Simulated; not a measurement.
**ScIn3: from a trial structure to a relaxed crystal**

Level of theory: DFT PBE, scalar-relativistic, plane waves, PAW.

The start puts ScIn3 on the Na3As structure type (P6_3/mmc, No. 194), with Sc in place of As, In in place of Na, at a guessed volume.

The final relaxation ran on this input, with the default PAW datasets:

```yaml
crystal:
  lattice:
    - [4.9715970727, 0.0, 0.0]
    - [-2.4857985363, 4.3055293623, 0.0]
    - [0.0, 0.0, 9.6744767721]
  atoms:
    - { symbol: Sc, position: [0.3333333333, 0.6666666667, 0.25] }
    - { symbol: Sc, position: [0.6666666667, 0.3333333333, 0.75] }
    - { symbol: In, position: [0.0, 0.0, 0.25] }
    - { symbol: In, position: [0.0, 0.0, 0.75] }
    - { symbol: In, position: [0.3333333333, 0.6666666667, 0.5742853696] }
    - { symbol: In, position: [0.6666666667, 0.3333333333, 0.0742853696] }
    - { symbol: In, position: [0.3333333333, 0.6666666667, 0.9257146304] }
    - { symbol: In, position: [0.6666666667, 0.3333333333, 0.4257146304] }
basis:
  ecutwfc: 420
kpoints:
  mp_grid: { grid: [12, 12, 4] }
hamiltonian:
  xc: pbe
scf:
  occupations: { method: gaussian, width: 0.1 }
output:
  forces: true
  stress: true
  eigenvalues: true
relax:
  adjacent_minimum: "off"
  f_tol: 0.01
  max_steps: 80
  cell: { stress_tol: 0.05 }
```

Launched as:

```bash
dft run input.yaml --threads 1 --pin off --max-ram 2560MiB --backend cpu --events-out ev --progress --plain --runs-dir out
```

The run took 47 s on 1 thread of AMD EPYC 9B45 (Zen 5), on a shared host, peak memory 0.87 GiB.

End of the output:

```
SCF converged after 9 iterations
Free energy (F): -37859.570798 eV
Harris-Foulkes:  -37859.570798 eV  (|F-HF|=1.46e-11)
Internal energy: -37859.555821 eV  (E = F + TS)
E sigma→0 (E₀):  -37859.563309 eV
Entropy (-TS):   -0.014977 eV (-1.872 meV/atom)
Fermi energy:    9.940638 eV
--- Per-component energies (eV) ---
  E_band       = -497.083561
  E_kinetic    = 1975.301839
  E_local      = -8419.701787  (includes V_loc(G=0)·N_el)
  E_nonlocal   = 2363.253133
  E_hartree    = 3239.285329
  E_xc         = -1503.724535
  E_vxc        = -857.798406  (∫ρ·V_xc dr)
  E_paw        = -26830.175153  (= ΣΔE_a)
  E_vpaw       = -2036.709173  (= ΣTr[D̂ρ^β])
  E_aug_tail   = 0.000174  (compensation charges beyond the density's cutoff)
  E_ewald      = -8683.794820
  E_smearing   = -0.014977  (= −TS)
  E_closure    =  0.000000  (closes the sum)
  Σ components = -37859.570798   (vs F -37859.570798, Δ=0.00e0)
--- Forces (eV/Å), atoms counted from 1 ---
  atom   1  Sc     0.00000000     0.00000000     0.00000000
  atom   2  Sc     0.00000000     0.00000000     0.00000000
  atom   3  In     0.00000000     0.00000000     0.00000000
  atom   4  In     0.00000000     0.00000000     0.00000000
  atom   5  In     0.00000000     0.00000000    -0.00024147
  atom   6  In     0.00000000     0.00000000    -0.00024147
  atom   7  In     0.00000000     0.00000000     0.00024147
  atom   8  In     0.00000000     0.00000000     0.00024147
  max |Σ_I F_I| component: 5.09e-17 eV/Å
--- Stress (GPa, compression-positive) ---
        0.000516       0.000000       0.000000
        0.000000       0.000516       0.000000
        0.000000       0.000000      -0.002379
  P = ⅓ Tr σ = -0.0004 GPa (-0.004 kbar)
--- Relaxed structure (3 steps of the walk, 3 accepted, 1 SCFs on fresh bases) ---
  F+E_penalty+E_count = -37859.57079750 eV   max|allowed force component| = 2.415e-4 eV/Å   (the final SCF, on the basis selected at the relaxed cell)
  cell:  # Å, volume = 206.8690 Å³
    - [4.976273, 0.000000, 0.0]
    - [-2.488137, 4.309579, 0.0]
    - [0.0, 0.0, 9.646202]
  atoms:
    - { symbol: Sc, position: [0.333333, 0.666667, 0.25] }
    - { symbol: Sc, position: [0.666667, 0.333333, 0.75] }
    - { symbol: In, position: [0.000000, 0.000000, 0.25] }
    - { symbol: In, position: [0.000000, 0.000000, 0.75] }
    - { symbol: In, position: [0.333333, 0.666667, 0.573308] }
    - { symbol: In, position: [0.666667, 0.333333, 0.073308] }
    - { symbol: In, position: [0.333333, 0.666667, 0.926692] }
    - { symbol: In, position: [0.666667, 0.333333, 0.426692] }
```

Total energies depend on the potentials used, so only differences within one code and one set of settings carry meaning.

The result has space group P6_3/mmc (No. 194). Sc has 3 In at 2.87 Å, 2 In at 3.12 Å and 6 In at 3.34 Å; around In on Wyckoff site b (2 atoms of the primitive cell) lie 3 Sc at 2.87 Å and 6 In at 3.34 Å; In on Wyckoff site f (4 atoms of the primitive cell) is coordinated by 1 Sc at 3.12 Å, 7 In at 3.20–3.41 Å and 3 Sc at 3.34 Å.

Against the elements it lies at -0.11 eV/atom. The zero of energy is the elements' standard structures at the same level; no fitted shifts are applied.

For metals, differences of a few meV/atom aren't resolved.

Symmetry constrained the relaxation, so the result can be a saddle point.